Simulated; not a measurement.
A barrier at the coupled-cluster level

Start structure (HCN, singlet), relaxed at PBE0-D4/def2-TZVP:

H1  (0.439, 0.791, -0.615)
C2  (0.010, 0.019, -0.014)
N3  (-0.450, -0.810, 0.630)
(Å)

The step: HCN ([CH][N]) → HCN ([C][NH]); bonds formed: H1–N3; bonds broken: H1–C2. Program: an electronic-structure code. Basis: def2-TZVPP and def2-QZVPP. Cores are frozen in the correlated methods. Extrapolation: Hartree–Fock as exp(−7.88 √X), correlation as X^−2.97. Energies below are by CCSD(T) at an estimated basis limit (MP2 extrapolated from triple and quadruple zeta, plus CCSD(T) − MP2 in triple zeta).

(1) What are the electronic barrier and the energy of the step, from the start structure to the end structure? (An estimate is asked for; the value comes from the calculation.)

No T1 diagnostic of these runs exceeds 0.029. The T1 diagnostic is large here, which may signal multireference character or strong orbital relaxation, so CCSD(T) is less sure.

Answers

(1) The calculation gives: Barrier 199.6 kJ/mol; step energy 61.0 kJ/mol (uphill); reverse barrier, their difference, 138.6 kJ/mol. Barrier and step energy count from the start structure, the reverse barrier from the end structure.

The saddle point: One imaginary mode of 1128i cm⁻¹.
```tsv
pair	start (Å)	saddle (Å)	end (Å)
H1–N3	2.21	1.41	1.00
H1–C2	1.07	1.18	2.16
```

Zero-point energy (harmonic, PBE0-D4): ZPE is 43.3 kJ/mol at the start and 28.5 kJ/mol at the saddle, so the barrier goes from 199.6 to 184.8 kJ/mol.

First-order rate constant out of the start structure at 898 K by transition-state theory, with harmonic vibrational free energies alone and no tunnelling: ΔA‡ = 189.8 kJ/mol, so k = (kB T/h) exp(−ΔA‡/kB T) ≈ 10^2 s⁻¹ (an order of magnitude at best: rotation, the number of equivalent paths and anharmonicity are left out).

Labels in which every atom is bracketed show which atoms are joined, not bond orders.

For scale, one of the runs: CCSD(T)/def2-TZVPP, 76 basis functions, launched by `dft run in.yaml --threads 2 --pin off --events-out ev --progress --plain --max-ram 4352MiB`. Hardware: 2 CPU threads of an AMD EPYC 7B13, shared host. Wall time about 0.65 s.
